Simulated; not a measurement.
Input (B3LYP-D3(BJ)/def2-TZVP):

Input:
```yaml
crystal:
  periodic: [false, false, false]
  atoms:
    - {symbol: O, position_ang: [0.02120650, -0.05774481, -0.67488197]}
    - {symbol: O, position_ang: [-0.07975288, 0.06844614, 0.65669391]}
basis:
  gaussian:
    orbitals: def2-TZVP
hamiltonian:
  xc: b3lyp
  dispersion: d3bj
total_charge: -1
magnetization: {spin_polarized: true, initial_magnetization: 1}
relax: {f_tol: 0.002, max_steps: 150}
```

Output:

```
Functional definition: B3LYP
integrals: 0.01 GiB planned
302 factors; their error is unknown
mean field: 0.13 GiB planned
mean field evaluation 1: about -4090.5789 eV, gradient 2.4e1 eV
mean field evaluation 2: about -4090.3229 eV, gradient 2.6e1 eV
mean field evaluation 4: about -4092.5063 eV, gradient 3.8e-1 eV
mean field evaluation 8: about -4092.5137 eV, gradient 2.4e-3 eV
mean field -4092.51371504 eV, -150.3971050222 hartree, gradient 4.2e-5 eV, S^2 0.754983; 0 other end points of the search recorded, 0 dependent functions left out
the calculation of the forces begins
reference -4092.51383809 eV, -150.3971095445 hartree; 9, 8 occupied and 53, 54 virtual orbitals, 302 factors
relax step   1: F+E_penalty+E_count = -4092.52610561 eV  Δ(F+E_penalty+E_count) = +0.000e0 eV  max|allowed force component| = 2.510e-1 eV/Å  Δτ_max = 0.0000 Å  (27 SCF iters, accepted)
these checks for a lower state are left out or cut short: starts, cluster_reference, orbital_swaps, neighbouring_geometries, increment
integrals: 0.01 GiB planned
302 factors; their error is unknown
mean field: 0.13 GiB planned
mean field evaluation 16: about -4092.5073 eV, gradient 2.7e-1 eV
mean field -4092.51433880 eV, -150.3971279450 hartree, gradient 2.4e-5 eV, S^2 0.755005; 0 other end points of the search recorded, 0 dependent functions left out
the calculation of the forces begins
reference -4092.51446195 eV, -150.3971324708 hartree; 9, 8 occupied and 53, 54 virtual orbitals, 302 factors
relax step   2: F+E_penalty+E_count = -4092.52672949 eV  Δ(F+E_penalty+E_count) = -6.239e-4 eV  max|allowed force component| = 1.056e-1 eV/Å  Δτ_max = 0.0017 Å  (29 SCF iters, accepted)
these checks for a lower state are left out or cut short: starts, cluster_reference, orbital_swaps, neighbouring_geometries, increment
integrals: 0.01 GiB planned
302 factors; their error is unknown
mean field: 0.13 GiB planned
mean field -4092.51447526 eV, -150.3971329598 hartree, gradient 2.4e-5 eV, S^2 0.755020; 0 other end points of the search recorded, 0 dependent functions left out
the calculation of the forces begins
reference -4092.51459848 eV, -150.3971374881 hartree; 9, 8 occupied and 53, 54 virtual orbitals, 302 factors
relax step   3: F+E_penalty+E_count = -4092.52686606 eV  Δ(F+E_penalty+E_count) = -1.366e-4 eV  max|allowed force component| = 1.425e-3 eV/Å  Δτ_max = 0.0013 Å  (30 SCF iters, accepted)
integrals: 0.01 GiB planned
302 factors; their error is unknown
mean field: 0.13 GiB planned
mean field evaluation 32: about -4092.5077 eV, gradient 1.5e-1 eV
mean field -4092.51447526 eV, -150.3971329598 hartree, gradient 2.4e-5 eV, S^2 0.755020; 1 other end points of the search recorded, 0 dependent functions left out
the calculation of the forces begins
reference -4092.51459848 eV, -150.3971374881 hartree; 9, 8 occupied and 53, 54 virtual orbitals, 302 factors
Total energy: -4092.52698928 eV, -150.3975928416 hartree
Atom 0 at     0.021433    -0.058028    -0.677869 Å, force     0.000108    -0.000135    -0.001425 eV/Å
Atom 1 at    -0.079979     0.068729     0.659681 Å, force    -0.000108     0.000135     0.001425 eV/Å
Dipole moment:    -0.000000    -0.000000    -0.000000 e Å
```
